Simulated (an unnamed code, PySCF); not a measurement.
Molecule: dilithium, Li₂, net charge 0, singlet state. 
Geometry from a B3LYP-D3(BJ)/def2-TZVP (unnamed code) optimisation:
```
Li
Li 1 2.7220
```
Charge 0, spin multiplicity 1.

Quantity: vertical triplet-singlet gap (E(triplet) - E(singlet); each state is the SCF solution reached for its spin; for the singlet the Hartree-Fock reference is unstable and T1 is 0.018), in eV. Correlated levels leave the core frozen; radicals and triplets are spin-unrestricted; no spin-orbit term is included. No relativistic terms. CBS marks a two-point X^-3 extrapolation of the correlation energy; Hartree-Fock from the larger set.

CCSD(T)/CBS(def2-TZVPPD,def2-QZVPPD) (unnamed code) gives 1.29 eV.

### Question
Another calculation gave 0.90 eV. Which level was it?
A. CAM-B3LYP/def2-TZVPD (unnamed code)
B. r2SCAN/def2-TZVPD (unnamed code)
C. SVWN5/def2-TZVPD (unnamed code)
D. M06-2X/def2-TZVPD (PySCF)

### Answer
B, r2SCAN/def2-TZVPD (unnamed code). The others give 1.20 (CAM-B3LYP), 1.06 (SVWN5), 1.37 (M06-2X) eV.
